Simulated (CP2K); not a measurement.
# A workflow on triplet S2O, part 2 of 3

CP2K 2026.2.

### Step 3. The singlet: energy and gradient at CAM-B3LYP/ccGRB-T (core potential, admm exchange PBEX, admm type ADMM2) (run 2)

Input file qs.inp:

```
&GLOBAL
   PROJECT qs
   RUN_TYPE ENERGY_FORCE
   PRINT_LEVEL MEDIUM
&END GLOBAL
&FORCE_EVAL
   METHOD QS
   &DFT
      BASIS_SET_FILE_NAME BASIS_ccGRB_UZH
      BASIS_SET_FILE_NAME BASIS_ADMM_UZH
      POTENTIAL_FILE_NAME POTENTIAL_UZH
      &QS
         METHOD GPW
         EPS_DEFAULT 1.0E-10
      &END QS
      ! real-space grids
      &MGRID
         CUTOFF 400
         REL_CUTOFF 50
         NGRIDS 4
      &END MGRID
      ! isolated system
      &POISSON
         PERIODIC NONE
         POISSON_SOLVER MULTIPOLE
      &END POISSON
      &SCF
         SCF_GUESS ATOMIC
         EPS_SCF 1.0E-06
         MAX_SCF 80
         ADDED_MOS 5
         &DIAGONALIZATION
            ALGORITHM STANDARD
         &END DIAGONALIZATION
         &MIXING
            METHOD DIRECT_P_MIXING
            ALPHA 0.4
         &END MIXING
      &END SCF
      &XC
         &XC_FUNCTIONAL
            &HYB_GGA_XC_CAM_B3LYP
            &END HYB_GGA_XC_CAM_B3LYP
         &END XC_FUNCTIONAL
         ! exact exchange
         &HF
            FRACTION 1.0
            &SCREENING
               EPS_SCHWARZ 1.0E-09
            &END SCREENING
            &INTERACTION_POTENTIAL
               POTENTIAL_TYPE MIX_CL
               SCALE_COULOMB 0.19
               SCALE_LONGRANGE 0.46
               OMEGA 0.33
            &END INTERACTION_POTENTIAL
            &MEMORY
               MAX_MEMORY 1750
            &END MEMORY
         &END HF
      &END XC
      &AUXILIARY_DENSITY_MATRIX_METHOD
         ADMM_TYPE ADMM2
         EXCH_CORRECTION_FUNC PBEX
      &END AUXILIARY_DENSITY_MATRIX_METHOD
      &PRINT
         &MOMENTS
            PERIODIC F
            REFERENCE COM
            MAX_MOMENT 1
         &END MOMENTS
         &MO ON
            ENERGIES T
            OCCUPATION_NUMBERS T
            NDIGITS 6
            &EACH
               QS_SCF 0
            &END EACH
            ADD_LAST NUMERIC
         &END MO
         &HIRSHFELD OFF
         &END HIRSHFELD
      &END PRINT
   &END DFT
   &SUBSYS
      ! box in angstrom
      &CELL
         ABC 9.7 10.4 9.3
         PERIODIC NONE
      &END CELL
      &COORD
         O      0.451630     1.204020     0.493170
         S      0.529120    -0.205510     0.148940
         S     -0.980740    -0.998510    -0.642110
      &END COORD
      &TOPOLOGY
         &CENTER_COORDINATES
         &END CENTER_COORDINATES
      &END TOPOLOGY
      &KIND O
         BASIS_SET ORB ccGRB-T-q6
         BASIS_SET AUX_FIT admm-tzp-q6
         POTENTIAL GTH-PBE0-q6
      &END KIND
      &KIND S
         BASIS_SET ORB ccGRB-T-q6
         BASIS_SET AUX_FIT admm-tzp-q6
         POTENTIAL GTH-PBE0-q6
      &END KIND
   &END SUBSYS
   &PRINT
      &FORCES ON
      &END FORCES
   &END PRINT
&END FORCE_EVAL
```

Started as:

```
$ OMP_NUM_THREADS=2 cp2k.psmp -i qs.inp -o qs.out
```

Output, shortened:

```text
[...]
 QS| Method:                                                                 GPW
[...]
 QS| Density cutoff [a.u.]:                                                200.0
[...]
 QS| Relative density cutoff [a.u.]:                                        25.0
[...]
                             - Atoms:                                          3
[...]
                             - Spherical basis functions:                     87
[...]
 Number of electrons:                                                         18
[...]
  *** SCF run converged in    20 steps ***
[...]
  Overlap energy of the core charge distribution:               0.00000032115855
  Self energy of the core charge distribution:                -89.04152514425934
  Core Hamiltonian energy:                                     22.91628825822466
  Hartree energy:                                              37.69483867699681
  Exchange-correlation energy:                                 -5.34740177861918
  Hartree-Fock Exchange energy:                                -2.65258991108144
  Total energy:                                               -36.43038957757994
[...]
 ENERGY| Total FORCE_EVAL ( QS ) energy [hartree]            -36.430389577580755
[...]
```

It took 77 s on 2 threads of Intel Xeon Platinum 8375C at 2.90GHz (Ice Lake), shared host; peak memory 1.2 GiB.

### Step 4. Energy and forces at UCAM-B3LYP/ccGRB-T (core potential, admm exchange PBEX, admm type ADMM2) (run 3)

Input file gas.inp:

```
&GLOBAL
  PROJECT_NAME gas
  RUN_TYPE ENERGY_FORCE
  PRINT_LEVEL MEDIUM
&END GLOBAL
&FORCE_EVAL
  METHOD Quickstep
  &DFT
    BASIS_SET_FILE_NAME BASIS_ccGRB_UZH
    BASIS_SET_FILE_NAME BASIS_ADMM_UZH
    POTENTIAL_FILE_NAME POTENTIAL_UZH
    CHARGE 0
    MULTIPLICITY 3
    LSD T
    &QS
      METHOD GPW
      EPS_DEFAULT 1.0E-10
    &END QS
    &MGRID
      CUTOFF 400
      REL_CUTOFF 50
      NGRIDS 4
    &END MGRID
    &POISSON
      PERIODIC NONE
      POISSON_SOLVER MULTIPOLE
    &END POISSON
    &SCF
      SCF_GUESS ATOMIC
      EPS_SCF 1.0E-06
      MAX_SCF 60
      ADDED_MOS 3
      &DIAGONALIZATION
        ALGORITHM STANDARD
      &END DIAGONALIZATION
      &MIXING
        METHOD DIRECT_P_MIXING
        ALPHA 0.4
      &END MIXING
    &END SCF
    &XC
      &XC_FUNCTIONAL
        &HYB_GGA_XC_CAM_B3LYP
        &END HYB_GGA_XC_CAM_B3LYP
      &END XC_FUNCTIONAL
      &HF
        FRACTION 1.0
        &SCREENING
          EPS_SCHWARZ 1.0E-09
          SCREEN_ON_INITIAL_P F
        &END SCREENING
        &INTERACTION_POTENTIAL
          POTENTIAL_TYPE MIX_CL
          SCALE_COULOMB 0.19
          SCALE_LONGRANGE 0.46
          OMEGA 0.33
        &END INTERACTION_POTENTIAL
        &MEMORY
          MAX_MEMORY 1750
        &END MEMORY
      &END HF
    &END XC
    &AUXILIARY_DENSITY_MATRIX_METHOD
      ADMM_TYPE ADMM2
      EXCH_CORRECTION_FUNC PBEX
    &END AUXILIARY_DENSITY_MATRIX_METHOD
    &PRINT
      &MOMENTS
        PERIODIC F
        REFERENCE COM
        MAX_MOMENT 1
      &END MOMENTS
      &MO ON
        ENERGIES T
        OCCUPATION_NUMBERS T
        NDIGITS 6
        &EACH
          QS_SCF 0
        &END EACH
        ADD_LAST NUMERIC
      &END MO
      &HIRSHFELD OFF
      &END HIRSHFELD
    &END PRINT
  &END DFT
  &SUBSYS
    &CELL
      ABC [angstrom] 9.7 10.4 9.3
      PERIODIC NONE
    &END CELL
    &COORD
      O      0.451630     1.204020     0.493170
      S      0.529120    -0.205510     0.148940
      S     -0.980740    -0.998510    -0.642110
    &END COORD
    &TOPOLOGY
      &CENTER_COORDINATES
      &END CENTER_COORDINATES
    &END TOPOLOGY
    &KIND O
      BASIS_SET ORB ccGRB-T-q6
      BASIS_SET AUX_FIT admm-tzp-q6
      POTENTIAL GTH-PBE0-q6
    &END KIND
    &KIND S
      BASIS_SET ORB ccGRB-T-q6
      BASIS_SET AUX_FIT admm-tzp-q6
      POTENTIAL GTH-PBE0-q6
    &END KIND
  &END SUBSYS
  &PRINT
    &FORCES ON
    &END FORCES
  &END PRINT
&END FORCE_EVAL
```

Started as:

```
$ OMP_NUM_THREADS=2 cp2k.psmp -i gas.inp -o gas.out
```

Output, shortened:

```text
[...]
 QS| Method:                                                                 GPW
[...]
 QS| Density cutoff [a.u.]:                                                200.0
[...]
 QS| Relative density cutoff [a.u.]:                                        25.0
[...]
                             - Atoms:                                          3
[...]
                             - Spherical basis functions:                     87
[...]
 Number of electrons:                                                         10
[...]
  *** SCF run converged in    60 steps ***
[...]
  Overlap energy of the core charge distribution:               0.00000032115855
  Self energy of the core charge distribution:                -89.04152514425934
  Core Hamiltonian energy:                                     23.13863506913448
  Hartree energy:                                              37.60006438927944
  Exchange-correlation energy:                                 -5.39098278092726
  Hartree-Fock Exchange energy:                                -2.67586792062190
  Total energy:                                               -36.36967606623602
[...]
 ENERGY| Total FORCE_EVAL ( QS ) energy [hartree]            -36.369676066247806
[...]
```

Run time: 6.6 min. Hardware: 2 threads of Intel Xeon Platinum 8375C at 2.90GHz (Ice Lake), shared host; peak memory 1.4 GiB.

Run 4 isn't shown in full; the table further down has it.

(Part 2 of 3 ends here.)
